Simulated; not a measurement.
Band gap of cubic anti-perovskite Sr3BiN (cell taken from a computed entry) at several levels of theory

No measured value is used here.

```csv
level (code),value (eV)
LDA,0.20
PBEsol,0.20
PBEsol+SOC,0.00
r²SCAN,0.54
r²SCAN+SOC,___
HSE06,0.90
HSE06+SOC,0.57 (direct)
PBE0,___
```

Question: Complete the blanks.

Answer: 
- r²SCAN+SOC, value (eV): 0.34 (direct)
- PBE0, value (eV): 1.52

Computed values are for a static lattice. Spin–orbit coupling is included only where a level's name says +SOC; with heavier elements it mostly lowers gaps and can invert bands. A gap of zero means that the bands touch or overlap; how far they overlap is not shown.  Values are at the PBEsol cell. Cutoffs and k meshes differ between the levels. The program's density-functional and Hartree–Fock values are scalar-relativistic unless marked +SOC, with PAW data made under PBE.
